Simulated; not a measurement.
Molecule: BH$_{3}$ (charge 0, singlet). SMILES: B
Geometry: optimised at B3LYP-D3(BJ)/def2-TZVP.

Computed values are from the program. Cores are frozen in the correlated levels unless marked. UHF or UKS for open shells. No spin-orbit coupling. No relativistic terms. Basis-set limits of correlation are two-point, X^-3; Hartree-Fock from the larger set (for Q and 5 zeta extrapolated as (X+1)exp(-9√X)).

```
Item                                                                                                  Value
----------------------  -----------------------------------------------------------------------------------
atomisation energy De                                        280.1 kcal/mol at CCSD(T)/CBS(cc-pVQZ,cc-pV5Z)
total energy                                                    -26.5486 Eh at CCSD(T)/CBS(cc-pVQZ,cc-pV5Z)
dipole moment                                                                 0.00 D at CCSD(T)/aug-cc-pVDZ
T1 diagnostic                                                                         0.007 at CCSD/cc-pV5Z
measured dipole moment  0.00 D (NIST CCCBDB, as tabulated in the package chemicals; older table, unchecked)
```
